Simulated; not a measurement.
Born–Oppenheimer molecular dynamics of CH$_{5}$B (7 atoms, charge 0, multiplicity 1). It starts from a relaxed structure.

All numbers below come from RKS r2SCAN/def2-TZVP.

```yaml
ensemble: NVE (velocity Verlet)
time_step: 0.5 fs
steps_asked: 150
starting_velocities_drawn_for: 400 K
masses: H 2.014 u
seed: 130918
```

Frames 1 fs apart, positions in Å, forces in eV/Å.

Velocities at 45 fs (Å/ps):

```
B 2.78 -0.42 -1.62
H 2.12 -5.12 -9.49
H -19.98 11.11 11.65
C 1.12 -2.58 0.88
H -14.82 6.01 5.04
H 3.96 15.42 3.25
H 7.11 -9.74 -7.03
```

```xyz
7
Properties=species:S:1:pos:R:3:forces:R:3 time_fs=45 energy_less_start_eV=0.089 T=263
B 0.012 0.002 -0.025 -1.11 0.23 0.49
H -0.108 -0.212 1.177 0.52 -0.01 -0.56
H 1.027 0.386 -0.533 0.02 -0.19 0.12
C -1.351 -0.006 -0.798 0.83 0.01 -0.48
H -2.108 -0.693 -0.476 -0.36 -0.44 0.45
H -1.758 0.985 -0.611 -0.17 0.54 0.37
H -1.317 -0.034 -1.879 0.26 -0.15 -0.40
7
Properties=species:S:1:pos:R:3:forces:R:3 time_fs=46 energy_less_start_eV=0.076 T=283
B 0.014 0.002 -0.026 -1.54 0.13 0.59
H -0.105 -0.217 1.166 0.51 -0.05 -0.39
H 1.007 0.397 -0.521 0.44 -0.04 -0.11
C -1.349 -0.009 -0.797 0.46 0.25 -0.57
H -2.124 -0.688 -0.470 -0.12 -0.25 0.34
H -1.754 1.001 -0.607 0.05 0.06 0.22
H -1.309 -0.044 -1.887 0.18 -0.10 -0.10
7
Properties=species:S:1:pos:R:3:forces:R:3 time_fs=47 energy_less_start_eV=0.084 T=271
B 0.015 0.002 -0.027 -1.88 0.04 0.62
H -0.099 -0.223 1.154 0.48 -0.09 -0.16
H 0.989 0.407 -0.510 0.82 0.10 -0.32
C -1.347 -0.011 -0.797 0.05 0.42 -0.63
H -2.140 -0.684 -0.462 0.17 -0.03 0.20
H -1.750 1.018 -0.602 0.25 -0.39 0.08
H -1.301 -0.054 -1.895 0.11 -0.05 0.21
7
Properties=species:S:1:pos:R:3:forces:R:3 time_fs=48 energy_less_start_eV=0.105 T=238
B 0.015 0.002 -0.027 -2.07 -0.02 0.54
H -0.091 -0.228 1.140 0.44 -0.15 0.12
H 0.976 0.418 -0.500 1.08 0.22 -0.48
C -1.345 -0.013 -0.797 -0.33 0.51 -0.64
H -2.155 -0.681 -0.454 0.46 0.18 0.05
H -1.745 1.033 -0.596 0.39 -0.74 -0.06
H -1.292 -0.065 -1.903 0.03 0.01 0.46
7
Properties=species:S:1:pos:R:3:forces:R:3 time_fs=49 energy_less_start_eV=0.126 T=206
B 0.012 0.001 -0.027 -2.04 0.00 0.36
H -0.081 -0.235 1.128 0.38 -0.22 0.40
H 0.967 0.430 -0.493 1.16 0.27 -0.55
C -1.344 -0.015 -0.798 -0.63 0.54 -0.60
H -2.168 -0.676 -0.445 0.69 0.33 -0.08
H -1.738 1.044 -0.591 0.48 -0.98 -0.17
H -1.282 -0.076 -1.908 -0.04 0.06 0.62
7
Properties=species:S:1:pos:R:3:forces:R:3 time_fs=50 energy_less_start_eV=0.133 T=195
B 0.007 0.001 -0.026 -1.79 0.08 0.11
H -0.069 -0.243 1.117 0.32 -0.28 0.66
H 0.964 0.443 -0.488 1.04 0.24 -0.53
C -1.343 -0.016 -0.799 -0.83 0.52 -0.51
H -2.178 -0.670 -0.436 0.84 0.42 -0.18
H -1.728 1.051 -0.587 0.51 -1.08 -0.25
H -1.273 -0.086 -1.910 -0.10 0.10 0.69
7
Properties=species:S:1:pos:R:3:forces:R:3 time_fs=51 energy_less_start_eV=0.121 T=214
B 0.001 0.001 -0.026 -1.37 0.22 -0.14
H -0.055 -0.252 1.109 0.26 -0.32 0.84
H 0.966 0.458 -0.485 0.77 0.13 -0.43
C -1.343 -0.016 -0.801 -0.90 0.45 -0.38
H -2.184 -0.662 -0.428 0.90 0.43 -0.25
H -1.717 1.053 -0.583 0.49 -1.06 -0.31
H -1.265 -0.096 -1.909 -0.15 0.14 0.66
7
Properties=species:S:1:pos:R:3:forces:R:3 time_fs=52 energy_less_start_eV=0.095 T=254
B -0.006 0.001 -0.025 -0.83 0.36 -0.32
H -0.040 -0.262 1.105 0.21 -0.34 0.90
H 0.971 0.473 -0.485 0.40 -0.01 -0.29
C -1.343 -0.017 -0.803 -0.85 0.35 -0.21
H -2.185 -0.652 -0.422 0.85 0.37 -0.28
H -1.703 1.049 -0.582 0.41 -0.90 -0.34
H -1.257 -0.106 -1.905 -0.18 0.17 0.53
7
Properties=species:S:1:pos:R:3:forces:R:3 time_fs=53 energy_less_start_eV=0.066 T=298
B -0.014 0.002 -0.025 -0.27 0.47 -0.37
H -0.024 -0.274 1.106 0.15 -0.32 0.82
H 0.979 0.488 -0.486 0.01 -0.17 -0.14
C -1.344 -0.017 -0.805 -0.68 0.20 -0.03
H -2.183 -0.640 -0.417 0.70 0.24 -0.26
H -1.687 1.042 -0.582 0.28 -0.61 -0.34
H -1.250 -0.114 -1.898 -0.20 0.18 0.32
7
Properties=species:S:1:pos:R:3:forces:R:3 time_fs=54 energy_less_start_eV=0.049 T=324
B -0.022 0.002 -0.025 0.27 0.52 -0.28
H -0.007 -0.288 1.111 0.09 -0.26 0.61
H 0.986 0.502 -0.488 -0.34 -0.31 0.00
C -1.345 -0.017 -0.807 -0.40 0.03 0.14
H -2.177 -0.627 -0.413 0.45 0.04 -0.19
H -1.669 1.031 -0.583 0.12 -0.20 -0.32
H -1.244 -0.122 -1.890 -0.20 0.17 0.04
7
Properties=species:S:1:pos:R:3:forces:R:3 time_fs=55 energy_less_start_eV=0.054 T=317
B -0.030 0.004 -0.026 0.75 0.51 -0.08
H 0.009 -0.302 1.118 0.02 -0.17 0.31
H 0.992 0.515 -0.489 -0.62 -0.42 0.10
C -1.347 -0.017 -0.809 -0.04 -0.16 0.28
H -2.169 -0.614 -0.410 0.14 -0.19 -0.08
H -1.651 1.020 -0.586 -0.06 0.27 -0.27
H -1.238 -0.129 -1.881 -0.19 0.16 -0.25
7
Properties=species:S:1:pos:R:3:forces:R:3 time_fs=56 energy_less_start_eV=0.080 T=276
B -0.037 0.005 -0.026 1.16 0.43 0.17
H 0.027 -0.318 1.127 -0.07 -0.06 -0.01
H 0.995 0.525 -0.490 -0.82 -0.48 0.17
C -1.349 -0.017 -0.811 0.34 -0.34 0.35
H -2.160 -0.601 -0.407 -0.20 -0.44 0.04
H -1.634 1.010 -0.590 -0.23 0.75 -0.22
H -1.234 -0.135 -1.874 -0.18 0.13 -0.51
```

Of the whole run (75 fs, mean temperature of the second half 226 K): The conserved energy stayed within 0.13 meV per atom of its start (net change 0.1 meV per atom), so the integration is sound. Over the second half the temperature averaged 0.57 of the 400 K drawn at the start: a run that starts near a minimum puts about half its kinetic energy into the potential. A run of 0.075 ps of so small a system gives no equilibrium averages.

The run took 2.6 min on 2 threads of Arm Neoverse V2 (shared host), peak memory 0.13 GiB.
